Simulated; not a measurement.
Saddle point of C$_{2}$H$_{2}$ClF$_{3}$, singlet (C₂H₂ClF₃ (FCC(F)(F)Cl) → C₂HClF₂ (FC=C(F)Cl) + HF; bonds formed: F1–H8; bonds broken: F1–C2, C5–H8), PBE0-D4/def2-TZVP structure:

```xyz
8
angstrom
F -1.7631 -0.3532 -0.0268
C 0.2006 -0.6162 -0.2388
F 0.1366 -0.9168 -1.4920
Cl 0.4909 -1.8884 0.8091
C 0.3323 0.7505 0.1254
F 0.8567 0.9876 1.3502
H 0.7195 1.4048 -0.6522
H -0.9735 0.6316 0.1250
```

Energies are electronic, without zero-point energy. Barriers and step energies count from the start structure reached by relaxing down the imaginary mode; all methods use the PBE0-D4 structures, on which another method's saddle can fall below an end. Program: an electronic-structure code. Basis: def2-TZVPP, with def2-QZVPP for the basis limit. Cores are frozen in the correlated methods. B3LYP uses VWN-RPA correlation. Extrapolation: Hartree–Fock as exp(−7.88 √X), correlation as X^−2.97.

| method | barrier (eV) | step energy (eV) |
| --- | --- | --- |
| SPW92 | 2.707 | 1.237 |
| PBE-D4 | 2.749 | 0.983 |
| BLYP-D4 | 2.734 | 0.859 |
| r2SCAN-D4 | ? | 1.169 |
| B97M-V | 3.175 | 1.158 |
| PBE0-D4 | 3.187 | 1.148 |
| B3LYP-D4 | 3.091 | 1.013 |
| r2SCAN0-D4 | 3.339 | 1.257 |
| BHLYP-D4 | 3.558 | 1.221 |
| CAM-B3LYP-D4 | 3.257 | 1.173 |
| wB97X-V | 3.361 | 1.285 |
| wB97M-V | ? | 1.183 |
| B2PLYP | 3.210 | 1.056 |
| PBE-QIDH | 3.445 | 1.234 |
| RPA on PBE | 3.310 | 1.120 |
| HF | ? | 1.321 |
| MP2 | 3.380 | 1.079 |
| CCSD | 3.607 | 1.146 |
| CCSD(T) | 3.423 | 1.099 |

Problem. Fill in the withheld barriers. (Judge from chemistry; the value comes from the calculation.)

Solution. Computed: HF 4.144; wB97M-V 3.262; r2SCAN-D4 3.025 eV. Each is the energy of the saddle less that of the start structure, by the same method.

For comparison, the barrier by CCSD(T) at an estimated basis limit (MP2 extrapolated from triple and quadruple zeta, plus CCSD(T) − MP2 in triple zeta) is 3.391 eV.

T1 diagnostic: at most 0.018.

For scale, one of the runs: CCSD(T)/def2-TZVPP, 225 basis functions, launched by `dft run in.yaml --threads 4 --pin off --events-out ev --progress --plain --max-ram 9574MiB`. Hardware: 4 CPU threads of a Oxide Virtual Turin-like, shared host. Wall time 100 s; peak host memory 4.1 GiB.
